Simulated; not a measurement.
# OF2, singlet: reading a ladder of total energies

Geometry: MP2(full)/6-31G*, from the G2/97 set.

```yaml
atoms:
  - { symbol: F, position_ang: [0.0000, 1.1106, -0.2636] }
  - { symbol: O, position_ang: [0.0000, 0.0000, 0.6260] }
  - { symbol: F, position_ang: [0.0000, -1.1106, -0.2636] }
```

Basis cc-pVTZ. Correlated methods freeze the noble-gas cores, which leaves 20 electrons in 87 orbitals. Prefix R: restricted or restricted open-shell reference.

Full CI isn't at hand for all of this; RCCSDT(Q) serves as the reference, and is uncertain by about the last step of the cluster series.

Runs differ by some tens of microhartree through their thresholds, so steps under 0.03 kcal/mol mean nothing.

```
    level  total energy (hartree)
      RHF             -273.553589
     RMP2             -274.316556
    RCCSD             -274.318699
 RCCSD(T)             -274.349079
   RCCSDT             -274.349134
RCCSDT(Q)             -274.351823
```

Problem. What is the correlation energy at RCCSDT(Q), and what share of it do RMP2 and RCCSDT recover?

Solution. E(corr) = -274.351823 − (-273.553589) = -0.798234 hartree = -21.721 eV. RMP2: -0.762967 / -0.798234 = 95.58 %. RCCSDT: -0.795545 / -0.798234 = 99.66 %.

Problem. By how many kcal/mol does RCCSD(T) miss RCCSDT(Q) (1 hartree = 627.509 kcal/mol), and which steps make up the rest?

Solution. -274.349079 − (-274.351823) = 0.002744 hartree = 1.72 kcal/mol. Steps: RCCSDT − RCCSD(T) = -0.03, RCCSDT(Q) − RCCSDT = -1.69 kcal/mol. Differences between like states or geometries often cancel part of this.

Time and hardware: 27 timed runs behind this (inputs of 3 atoms) took 0.51 to 52 s of wall time each (median 2.3 s), on 1 to 5 threads of AMD EPYC 7R13, plus one NVIDIA H100 GPU for 4 of the runs. The hosts were shared with other jobs. The program was a development build.
